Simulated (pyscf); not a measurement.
Four-centre exchange: H₂O (SMILES O) + O=B–OH (SMILES O=BO) → O=B–OH (SMILES O=BO) + H₂O (SMILES O)

Gas phase, singlet surface, charge 0. Bonds broken: O1–H6, B2–O5. Bonds formed: O1–B2, O5–H6. Optimised with ωB97X-D3(BJ)/def2-SVP in PySCF. Correlated levels are frozen-core, on RHF or UHF. ΔMP2 is the change of the MP2 total energy from the triple- to the quadruple-zeta basis.

Transition state (Å):

```xyz
7

O     -1.3118     0.2266     0.8277
B     -0.8092    -0.5131    -0.4041
O     -0.0165    -0.2761    -1.3191
H     -0.6587     0.5988     1.4330
O     -1.7126    -1.6735    -0.0123
H     -1.9029    -0.8405     0.8589
H     -2.3120    -2.0292    -0.6799
```

One imaginary mode, 1381i cm⁻¹; descent along it reached the two sides named, in the forms told below.

| bond | change | reactant side (Å) | saddle | product side |
|---|---|---|---|---|
| O1–H6 | breaks | 0.968 | 1.220 | 2.564 |
| B2–O5 | breaks | 1.368 | 1.522 | 1.768 |
| O1–B2 | forms | 1.770 | 1.522 | 1.369 |
| O5–H6 | forms | 2.567 | 1.220 | 0.969 |

Electronic energies relative to the separated reactants (kcal/mol):

| level | barrier | reaction energy | reverse barrier |
|---|---|---|---|
| ωB97X-D3(BJ)/def2-TZVP | 19.0 | 0.0 | 19.0 |
| PBE/def2-TZVP | 14.9 | 0.0 | 14.9 |
| r²SCAN/def2-TZVP | 15.7 | 0.0 | 15.7 |
| B3LYP-D3(BJ)/def2-TZVP | 19.8 | 0.0 | 19.8 |
| PBE0-D3(BJ)/def2-TZVP | 15.8 | 0.0 | 15.8 |
| M06-2X/def2-TZVP | 16.9 | 0.0 | 16.9 |
| ωB97M-D3(BJ)/def2-TZVP | 18.9 | 0.0 | 18.9 |
| HF/def2-TZVP | 33.4 | 0.0 | 33.4 |
| MP2/def2-QZVPP | 21.0 | 0.0 | 21.0 |
| CCSD/def2-TZVPP | 23.0 | 0.0 | 23.0 |
| CCSD(T)/def2-TZVPP | 21.0 | 0.0 | 21.0 |
| CCSD(T)/def2-TZVPP + ΔMP2(QZVPP) | 21.9 | 0.0 | 21.9 |

With CCSD(T)/def2-TZVPP + ΔMP2(QZVPP) energies and thermal terms (ideal gas, 1 atm, RRHO with modes under 100 cm⁻¹ raised to 100, one conformer, R ln 2 for chiral ones without a mode under 150 cm⁻¹), in kcal/mol:

```
T (K)   ΔH‡   ΔG‡   ΔH   ΔG
-----  ----  ----  ---  ---
298    21.0  31.9  0.0  0.0
600    20.9  43.0  0.0  0.0
900    21.4  54.0  0.0  0.0
1200   22.1  64.8  0.0  0.0
```

On the reactant side the descent ends in an adduct with a B–O contact, 6.4 kcal/mol under the separated species and 25.4 kcal/mol under the saddle at ωB97X-D3(BJ)/def2-TZVP. On the product side the descent ends in an adduct with a B–O contact, 6.4 kcal/mol under the separated species and 25.4 kcal/mol under the saddle at ωB97X-D3(BJ)/def2-TZVP. What is counted as formed (B–O) is already present as a longer contact in the reactant adduct; forming that adduct is a step of its own. What is counted as broken (B–O) persists as a longer contact in the product adduct; parting that adduct is a step of its own. The same reactants have a lower exit, to HO–B(OH)–OH (barrier +1.8 kcal/mol at ωB97M-D3(BJ), against +18.9 kcal/mol here). One saddle was located; it need not be the lowest between these sides. The CCSD(T) − MP2 part came from the unnamed code, without density fitting, on the same reference.
